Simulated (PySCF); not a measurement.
An unknown is described by computed data only.

Formula: C4H12N2.

| Property | Result |
| --- | --- |
| Dipole | 0.37 D [B3LYP/def2-SVPD] |
| UV, first state | lowest singlet excitation: 5.84 eV (212 nm, f = 0.003) [TDDFT B3LYP/def2-SVPD] |
| NMR, other nuclei | isotropic shieldings of nuclei other than C and H, by class: 230 (1 N), 242 (1 N) ppm [GIAO CAM-B3LYP/pcSseg-1] |
| UV, strongest line | among the 10 lowest singlet transitions: S7 at 7.12 eV (174 nm, f = 0.038) [TDDFT B3LYP/def2-SVPD] |
| Couplings | largest of the computed one-bond spin–spin couplings (means over like bonds): 13C–1H +138.6, 13C–1H +135.2, 13C–1H +134.5, 13C–1H +133.0, 13C–1H +130.8 (×3), 13C–1H +128.2, 15N–1H -65.5 (×2), 15N–1H -65.2 (×2) Hz [B3LYP/pcJ-1, spin–dipole term left out for some pairs] |
| Rotational structure | rotational constants A, B, C: 5.811, 2.169, 1.907 GHz [PBE0-D3(BJ)/def2-SVP] |
| Polarisability | 69.9 au [B3LYP/def2-SVPD] |
| 1H NMR | chemical shifts (computed TMS as zero) by class: 3.19 (1 H), 2.19 (1 H), 1.98 (1 H), 1.97 (1 H), 0.94 (1 H), 0.91 (3 H), 0.35 (2 H), 0.33 (2 H) ppm [GIAO CAM-B3LYP/pcSseg-1] |
| 13C NMR | chemical shifts (computed TMS as zero) by class: 55.0 (1 C), 51.3 (1 C), 30.2 (1 C), 12.3 (1 C) ppm [GIAO CAM-B3LYP/pcSseg-1] |

The electronic properties come from PySCF, for the isolated species, density fitting. Levels stand in brackets. Isolated species at its PBE0-D3(BJ)/def2-SVP geometry (one conformer only). NMR classes are plain means over equivalent atoms (diastereotopic ones count apart unless rotation or inversion swaps them), as if these changed places fast.

Task: Propose a structure and show how it fits.

Result: Numbering: `[CH3:1][CH2:2][C@H:3]([NH2:4])[CH2:5][NH2:6]`. Its formula, C4H12N2, gives 0 degrees of unsaturation, so no ring and no π bond. 4 carbons fall into 4 classes; from least to most shielded: sp3 carbon bound to nitrogen [C3] (55.0 ppm), sp3 carbon bound to nitrogen [C5] (51.3 ppm), chain CH2 carbon [C2] (30.2 ppm), methyl carbon [C1] (12.3 ppm). Hydrogen classes from least to most shielded: 1 H on an sp3 carbon bound to nitrogen, C5 (3.19 ppm), 1 H on an sp3 carbon bound to nitrogen, C5 (2.19 ppm), 1 H on an sp3 carbon bound to nitrogen, C3 (1.98 ppm), 1 H on a chain CH2 carbon, C2 (1.97 ppm), 1 H on a chain CH2 carbon, C2 (0.94 ppm), 3 H on a methyl carbon, C1 (0.91 ppm, a mean of values up to 0.5 ppm apart in this geometry), 2 H on a primary amine nitrogen, N4 (0.35 ppm, a mean of values up to 1.1 ppm apart in this geometry), 2 H on a primary amine nitrogen, N6 (0.33 ppm). The other shieldings belong to: 230 ppm, primary amine nitrogen [N4]; 242 ppm, primary amine nitrogen [N6]. The couplings run between: +138.6 Hz, sp3 carbon bound to nitrogen [C5] and its hydrogen; +135.2 Hz, sp3 carbon bound to nitrogen [C3] and its hydrogen; +134.5 Hz, sp3 carbon bound to nitrogen [C5] and its hydrogen; +133.0 Hz, chain CH2 carbon [C2] and its hydrogen; +130.8 Hz, methyl carbon [C1] and its hydrogen (with 2 like pairs); +128.2 Hz, chain CH2 carbon [C2] and its hydrogen; -65.5 Hz, primary amine nitrogen [N6] and its hydrogen (with 1 like pair); -65.2 Hz, primary amine nitrogen [N4] and its hydrogen (with 1 like pair). The optimised geometry has point group C1 and is an asymmetric top. Structure: 1,2-butanediamine, `CC[C@H](N)CN`. Computed isomers that give other values at the same levels: `CC(CN)CN` (rotational constant A: 6.935 GHz; this holds for the one conformer computed); `CN(C)CCN` (smallest rotational constant: 1.988 GHz; this holds for the one conformer computed); `CN[C@@H](C)CN` (13C chemical shifts (computed TMS as zero) by class: 57.5 (1 C), 53.0 (1 C), 35.3 (1 C), 17.2 (1 C) ppm). The assignments are read from this structure; whether some other isomer fits the data as well wasn't checked. The mirror image fits equally.

Conformer computed: `[CH3:1][CH2:2][C@H:3]([NH2:4])[CH2:5][NH2:6]`: C1–C2–C3–N4 -55°, C2–C3–C5–N6 72°, H–N4–C3–C2 -46°, H–N4–C3–C2 70°, H–N6–C5–C3 77°, H–N6–C5–C3 -167°.

Wall-clock times with 18 atoms in the input: CAM-B3LYP/pcSseg-1 NMR shielding (2 runs), 16 to 19 s each; PBE0-D3(BJ)/def2-SVP geometry optimisation (3 runs), 28 to 36 s each; B3LYP/pcJ-1 indirect spin-spin coupling, 47 s; TDDFT B3LYP/def2-SVPD, 76 s. They ran on one thread (processor not recorded). Each time covers all that its run computed.
